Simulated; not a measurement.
Input (B3LYP-D3(BJ)/def2-TZVP):

Input:
```yaml
crystal:
  periodic: [false, false, false]
  atoms:
    - {symbol: C, position_ang: [1.24455657, 0.11023873, 0.00324235]}
    - {symbol: C, position_ang: [-0.15348262, 0.36019487, -0.00632033]}
    - {symbol: S, position_ang: [-1.17869479, -1.32610203, -0.02233912]}
    - {symbol: H, position_ang: [-2.36049596, -0.71997666, 0.05746450]}
    - {symbol: H, position_ang: [-0.53155981, 0.82322605, 0.90084441]}
    - {symbol: H, position_ang: [-0.51833313, 0.84058915, -0.90986927]}
    - {symbol: H, position_ang: [1.75535607, -0.09911307, 0.92428444]}
    - {symbol: H, position_ang: [1.77577926, -0.06237006, -0.91398560]}
basis:
  gaussian:
    orbitals: def2-TZVP
hamiltonian:
  xc: b3lyp
  dispersion: d3bj
magnetization: {spin_polarized: true, initial_magnetization: 1}
relax: {f_tol: 0.002, max_steps: 150}
```

Output:

```
Functional definition: B3LYP
integrals: 0.04 GiB planned
851 factors; their error is unknown
mean field: 0.56 GiB planned
mean field evaluation 1: about -12972.7838 eV, gradient 5.4e1 eV
mean field evaluation 2: about -12876.9990 eV, gradient 1.1e2 eV
mean field evaluation 4: about -12990.5175 eV, gradient 8.2e0 eV
mean field evaluation 8: about -12990.8743 eV, gradient 6.6e-2 eV
mean field evaluation 16: about -12990.8763 eV, gradient 4.1e-4 eV
mean field -12990.87631551 eV, -477.4058990629 hartree, gradient 4.8e-5 eV, S^2 0.756606; 0 other end points of the search recorded, 0 dependent functions left out
the calculation of the forces begins
reference -12990.87654409 eV, -477.4059074629 hartree; 17, 16 occupied and 112, 113 virtual orbitals, 851 factors
relax step   1: F+E_penalty+E_count = -12991.12130723 eV  Δ(F+E_penalty+E_count) = +0.000e0 eV  max|allowed force component| = 1.436e0 eV/Å  Δτ_max = 0.0000 Å  (33 SCF iters, accepted)
these checks for a lower state are left out or cut short: starts, cluster_reference, orbital_swaps, neighbouring_geometries, increment
integrals: 0.04 GiB planned
851 factors; their error is unknown
mean field: 0.56 GiB planned
mean field -12990.91642420 eV, -477.4073730300 hartree, gradient 1.2e-5 eV, S^2 0.755781; 0 other end points of the search recorded, 0 dependent functions left out
the calculation of the forces begins
reference -12990.91665221 eV, -477.4073814090 hartree; 17, 16 occupied and 112, 113 virtual orbitals, 851 factors
relax step   2: F+E_penalty+E_count = -12991.16116477 eV  Δ(F+E_penalty+E_count) = -3.986e-2 eV  max|allowed force component| = 9.003e-1 eV/Å  Δτ_max = 0.0370 Å  (34 SCF iters, accepted)
these checks for a lower state are left out or cut short: starts, cluster_reference, orbital_swaps, neighbouring_geometries, increment
integrals: 0.04 GiB planned
851 factors; their error is unknown
mean field: 0.56 GiB planned
mean field evaluation 32: about -12990.8218 eV, gradient 3.6e-3 eV
mean field -12990.82183100 eV, -477.4038967938 hartree, gradient 8.8e-6 eV, S^2 0.754057; 0 other end points of the search recorded, 0 dependent functions left out
the calculation of the forces begins
reference -12990.82206098 eV, -477.4039052455 hartree; 17, 16 occupied and 112, 113 virtual orbitals, 851 factors
relax step   3: F+E_penalty+E_count = -12991.07151123 eV  Δ(F+E_penalty+E_count) = +8.965e-2 eV  max|allowed force component| = 1.778e0 eV/Å  Δτ_max = 0.1427 Å  (37 SCF iters, rejected (line search))
these checks for a lower state are left out or cut short: starts, cluster_reference, orbital_swaps, neighbouring_geometries, increment
integrals: 0.04 GiB planned
851 factors; their error is unknown
mean field: 0.56 GiB planned
mean field -12990.95011228 eV, -477.4086110440 hartree, gradient 1.3e-5 eV, S^2 0.754441; 0 other end points of the search recorded, 0 dependent functions left out
the calculation of the forces begins
reference -12990.95034119 eV, -477.4086194565 hartree; 17, 16 occupied and 112, 113 virtual orbitals, 851 factors
relax step   4: F+E_penalty+E_count = -12991.19629703 eV  Δ(F+E_penalty+E_count) = -3.513e-2 eV  max|allowed force component| = 1.787e-1 eV/Å  Δτ_max = 0.0613 Å  (34 SCF iters, accepted)
these checks for a lower state are left out or cut short: starts, cluster_reference, orbital_swaps, neighbouring_geometries, increment
integrals: 0.04 GiB planned
851 factors; their error is unknown
mean field: 0.56 GiB planned
mean field -12990.95240233 eV, -477.4086952018 hartree, gradient 8.4e-6 eV, S^2 0.754449; 0 other end points of the search recorded, 0 dependent functions left out
the calculation of the forces begins
reference -12990.95263097 eV, -477.4087036042 hartree; 17, 16 occupied and 112, 113 virtual orbitals, 851 factors
relax step   5: F+E_penalty+E_count = -12991.19900493 eV  Δ(F+E_penalty+E_count) = -2.708e-3 eV  max|allowed force component| = 8.792e-2 eV/Å  Δτ_max = 0.0352 Å  (34 SCF iters, accepted)
these checks for a lower state are left out or cut short: starts, cluster_reference, orbital_swaps, neighbouring_geometries, increment
integrals: 0.04 GiB planned
851 factors; their error is unknown
mean field: 0.56 GiB planned
mean field -12990.95307581 eV, -477.4087199519 hartree, gradient 8.5e-6 eV, S^2 0.754463; 0 other end points of the search recorded, 0 dependent functions left out
the calculation of the forces begins
reference -12990.95330426 eV, -477.4087283472 hartree; 17, 16 occupied and 112, 113 virtual orbitals, 851 factors
relax step   6: F+E_penalty+E_count = -12991.19940005 eV  Δ(F+E_penalty+E_count) = -3.951e-4 eV  max|allowed force component| = 1.751e-2 eV/Å  Δτ_max = 0.0115 Å  (34 SCF iters, accepted)
these checks for a lower state are left out or cut short: starts, cluster_reference, orbital_swaps, neighbouring_geometries, increment
integrals: 0.04 GiB planned
851 factors; their error is unknown
mean field: 0.56 GiB planned
mean field -12990.95300887 eV, -477.4087174918 hartree, gradient 8.4e-6 eV, S^2 0.754460; 0 other end points of the search recorded, 0 dependent functions left out
the calculation of the forces begins
reference -12990.95323724 eV, -477.4087258843 hartree; 17, 16 occupied and 112, 113 virtual orbitals, 851 factors
relax step   7: F+E_penalty+E_count = -12991.19943984 eV  Δ(F+E_penalty+E_count) = -3.979e-5 eV  max|allowed force component| = 4.886e-3 eV/Å  Δτ_max = 0.0066 Å  (36 SCF iters, accepted)
these checks for a lower state are left out or cut short: starts, cluster_reference, orbital_swaps, neighbouring_geometries, increment
integrals: 0.04 GiB planned
851 factors; their error is unknown
mean field: 0.56 GiB planned
mean field evaluation 64: about -12990.9499 eV, gradient 3.7e-4 eV
mean field -12990.95302303 eV, -477.4087180121 hartree, gradient 8.4e-6 eV, S^2 0.754460; 0 other end points of the search recorded, 0 dependent functions left out
the calculation of the forces begins
reference -12990.95325139 eV, -477.4087264042 hartree; 17, 16 occupied and 112, 113 virtual orbitals, 851 factors
relax step   8: F+E_penalty+E_count = -12991.19944627 eV  Δ(F+E_penalty+E_count) = -6.427e-6 eV  max|allowed force component| = 7.017e-4 eV/Å  Δτ_max = 0.0040 Å  (35 SCF iters, accepted)
these checks for a lower state are left out or cut short: starts, cluster_reference, orbital_swaps, neighbouring_geometries, increment
integrals: 0.04 GiB planned
851 factors; their error is unknown
mean field: 0.56 GiB planned
mean field -12990.95303818 eV, -477.4087185687 hartree, gradient 8.5e-6 eV, S^2 0.754460; 0 other end points of the search recorded, 0 dependent functions left out
the calculation of the forces begins
reference -12990.95326651 eV, -477.4087269600 hartree; 17, 16 occupied and 112, 113 virtual orbitals, 851 factors
relax step   9: F+E_penalty+E_count = -12991.19945312 eV  Δ(F+E_penalty+E_count) = -6.856e-6 eV  max|allowed force component| = 5.151e-3 eV/Å  Δτ_max = 0.0108 Å  (35 SCF iters, accepted)
these checks for a lower state are left out or cut short: starts, cluster_reference, orbital_swaps, neighbouring_geometries, increment
integrals: 0.04 GiB planned
851 factors; their error is unknown
mean field: 0.56 GiB planned
mean field -12990.95303099 eV, -477.4087183046 hartree, gradient 8.4e-6 eV, S^2 0.754460; 0 other end points of the search recorded, 0 dependent functions left out
the calculation of the forces begins
reference -12990.95325933 eV, -477.4087266961 hartree; 17, 16 occupied and 112, 113 virtual orbitals, 851 factors
relax step  10: F+E_penalty+E_count = -12991.19945449 eV  Δ(F+E_penalty+E_count) = -1.363e-6 eV  max|allowed force component| = 2.696e-3 eV/Å  Δτ_max = 0.0033 Å  (36 SCF iters, accepted)
these checks for a lower state are left out or cut short: starts, cluster_reference, orbital_swaps, neighbouring_geometries, increment
integrals: 0.04 GiB planned
851 factors; their error is unknown
mean field: 0.56 GiB planned
mean field -12990.95303729 eV, -477.4087185362 hartree, gradient 8.4e-6 eV, S^2 0.754460; 0 other end points of the search recorded, 0 dependent functions left out
the calculation of the forces begins
reference -12990.95326562 eV, -477.4087269270 hartree; 17, 16 occupied and 112, 113 virtual orbitals, 851 factors
relax step  11: F+E_penalty+E_count = -12991.19945469 eV  Δ(F+E_penalty+E_count) = -2.058e-7 eV  max|allowed force component| = 1.551e-3 eV/Å  Δτ_max = 0.0029 Å  (36 SCF iters, accepted)
integrals: 0.04 GiB planned
851 factors; their error is unknown
mean field: 0.56 GiB planned
mean field evaluation 96: about -12990.6114 eV, gradient 7.9e0 eV
mean field -12990.95303729 eV, -477.4087185361 hartree, gradient 6.9e-5 eV, S^2 0.754460; 1 other end points of the search recorded, 0 dependent functions left out
the calculation of the forces begins
reference -12990.95326562 eV, -477.4087269270 hartree; 17, 16 occupied and 112, 113 virtual orbitals, 851 factors
Total energy: -12991.19968302 eV, -477.4177825995 hartree
Atom 0 at     1.240513     0.080699     0.000382 Å, force     0.000421     0.001551     0.000010 eV/Å
Atom 1 at    -0.205860     0.339321     0.006597 Å, force    -0.000810    -0.000582     0.000024 eV/Å
Atom 2 at    -1.128662    -1.293760     0.003574 Å, force     0.001115    -0.000122    -0.000118 eV/Å
Atom 3 at    -2.366800    -0.766477     0.007558 Å, force    -0.001201     0.000350     0.000086 eV/Å
Atom 4 at    -0.515687     0.878113     0.900530 Å, force     0.000113    -0.000022    -0.000059 eV/Å
Atom 5 at    -0.522095     0.884777    -0.881041 Å, force     0.000122    -0.000057    -0.000018 eV/Å
Atom 6 at     1.769394    -0.100664     0.925287 Å, force     0.000190    -0.000565    -0.000093 eV/Å
Atom 7 at     1.762324    -0.095323    -0.929564 Å, force     0.000050    -0.000553     0.000169 eV/Å
Dipole moment:     0.008946     0.311583     0.000886 e Å
```

It need not be the lowest isomer of its formula.
